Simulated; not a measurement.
Species: C₃H₉BN, net charge 0, doublet state. SMILES: [CH2]NB(C)C
Structure (B3LYP-D3(BJ)/def2-TZVP minimum search):
```
B
N 1 1.4241
H 2 1.0102 1 117.14
C 2 1.3734 3 114.08 1 -180.00
H 4 1.0762 2 119.07 3 180.00
H 4 1.0772 5 121.38 2 -180.00
C 1 1.5757 2 118.47 3 0.00
H 7 1.0935 1 114.55 2 0.00
H 7 1.0955 8 107.63 1 123.41
H 7 1.0955 8 107.63 9 113.18
C 1 1.5777 2 119.22 3 180.00
H 11 1.0908 1 112.61 2 -180.00
H 11 1.0956 12 107.52 1 123.16
H 11 1.0956 12 107.52 13 113.69
```
Charge 0, spin multiplicity 2.

Wanted: enthalpy of formation at 298 K, in kcal/mol. Set-up: dispersion terms only where a functional's name holds one; non-relativistic; six Cartesian d functions in 6-31G* and its kin unless marked 5d; no spin-orbit coupling; frozen cores in correlated levels; open shells spin-unrestricted. CBS(X,Y): correlation extrapolated as X^-3; Hartree-Fock from the larger set. First-principles rows: single points at B3LYP-D3(BJ) geometries, with unscaled harmonic terms from B3LYP/6-31G* at its own minima, enthalpies of formation by atomisation with measured atoms.

```json
[
 {"species": "[CH2]NB(C)C", "coefficient": "+1", "E at HF/6-31G*, Eh": "-197.98666", "E at PBE0/def2-TZVPD, Eh": "-199.16778", "H(298 K) - E, kcal/mol": "80.36"},
 {"species": "B atom", "coefficient": "-1", "E at HF/6-31G*, Eh": "-24.52204", "E at PBE0/def2-TZVPD, Eh": "-24.61833", "H(298 K) - E, kcal/mol": "-"},
 {"species": "C atom", "coefficient": "-3", "E at HF/6-31G*, Eh": "-37.68086", "E at PBE0/def2-TZVPD, Eh": "-37.80543", "H(298 K) - E, kcal/mol": "-"},
 {"species": "H atom", "coefficient": "-9", "E at HF/6-31G*, Eh": "-0.49823", "E at PBE0/def2-TZVPD, Eh": "-0.50104", "H(298 K) - E, kcal/mol": "-"},
 {"species": "N atom", "coefficient": "-1", "E at HF/6-31G*, Eh": "-54.38544", "E at PBE0/def2-TZVPD, Eh": "-54.54388", "H(298 K) - E, kcal/mol": "-"}
]
```

The atoms take no thermal term, since their enthalpies of formation at 0 K are used: the result is the sum of coefficient times E, plus the molecule's thermal term, plus number times (enthalpy of formation minus H(298) - H(0)) over the atoms. Measured values of the atoms (G2/97 table in ASE), kcal/mol:

```
atom  number  enthalpy of formation of the gas at 0 K  H(298) - H(0) of the element's standard state
----  ------  ---------------------------------------  ---------------------------------------------
B          1                                   136.20                                           0.29
C          3                                   169.98                                           0.25
H          9                                    51.63                                           1.01
N          1                                   112.53                                           1.04
```

Coupled cluster is a level with limits of its own, used here on species with T1 under 0.025 (0.045 for open shells) and stable references: CCSD(T)/CBS(cc-pVTZ,cc-pVQZ). Value to compare with, CCSD(T)/CBS(cc-pVTZ,cc-pVQZ): -1.2 kcal/mol. 1 Eh = 627.5095 kcal/mol.

Q: Compute it at each level from the table, and compare with CCSD(T)/CBS(cc-pVTZ,cc-pVQZ).

A: 
- HF/6-31G*: the sum of coefficient times E is -1.55253 Eh, or -974.23 kcal/mol; the thermal terms add 80.36; the atoms' measured terms add 1212.17. Result: 318.3 kcal/mol. Its difference against CCSD(T)/CBS(cc-pVTZ,cc-pVQZ) is 319.5 kcal/mol.
- PBE0/def2-TZVPD: the sum of coefficient times E is -2.07992 Eh, or -1305.17 kcal/mol; the thermal terms add 80.36; the atoms' measured terms add 1212.17. Result: -12.6 kcal/mol. Its difference against CCSD(T)/CBS(cc-pVTZ,cc-pVQZ) is -11.4 kcal/mol.
